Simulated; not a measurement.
Reaction (atomization): `C1CCSC1` → 4 C• + 8 H• + S•

Calculated with an electronic-structure code (gas phase, PBE0-D4/def2-TZVP geometries, no zero-point term in ΔE). CBS: MP2 limit from def2 TZ/QZ plus the TZ coupled-cluster correction, frozen cores. This one scheme is used for every species, atoms too. DFT in def2-TZVPP. No spin–orbit coupling; open shells (•) take unrestricted orbitals. Spin–orbit coupling would lower the free atoms: a little for C, S.

```csv
level,ΔE (kJ/mol),difference from CCSD(T)/CBS
LDA (SPW92),5887.4,737.7
PBE-D4,5268.3,118.6
BLYP-D4,5115.8,-33.9
r2SCANh-D4,5149.6,-0.1
r2SCAN0-D4,5121.9,-27.8
BHLYP-D4,5024.6,-125.1
ωB97X-V,5169.0,19.3
PBE,5239.1,89.4
PBE0,5182.0,32.3
CAM-B3LYP,5138.0,-11.7
LC-ωPBE,5153.1,3.4
MP2/def2-TZVPP,5101.4,-48.3
CCSD(T)/def2-TZVPP,5032.0,-117.7
MP2/def2-QZVPP,5170.2,20.5
SCS-MP2/def2-QZVPP,5151.7,2.0
MP2/CBS(def2),5219.1,69.4
CCSD(T)/CBS,5149.7,0
```

Largest T1 diagnostic among the species: 0.010.

From PBE to PBE0 (25 % exact exchange), in def2-TZVPP and without D4, ΔE moves by −57.1 kJ/mol: exact exchange takes away binding that semilocal exchange gives to molecules. The D4 term adds +46.9 kJ/mol with B3LYP and +24.3 kJ/mol with PBE0; it sums over pairs of atoms, weighted by their polarisabilities, and B3LYP, whose exchange is more repulsive, gets the larger term.

B3LYP here is the variant with VWN-RPA as its local correlation; programs differ in this.

For atomizations the MP2-based limit and the directly extrapolated one differ by several kJ/mol either way, and by 10 to 25 for some Ge, Se and Sn compounds, so smaller differences from it don't rank the levels.

Wall-clock times of runs on species here (13 atoms): BLYP-D4/def2-TZVPP single point, 2.3 s; LC-wPBE/def2-TZVPP single point, 3.1 s; BHLYP-D4/def2-TZVPP single point, 3.6 s; wB97X-V/def2-TZVPP single point, 9 s; MP2/def2-QZVPP single point, 34 s; CCSD(T)/def2-TZVPP single point, 3.8 min. They ran on 4 threads of Arm Neoverse V2. The hosts were shared, and the program was a development build.
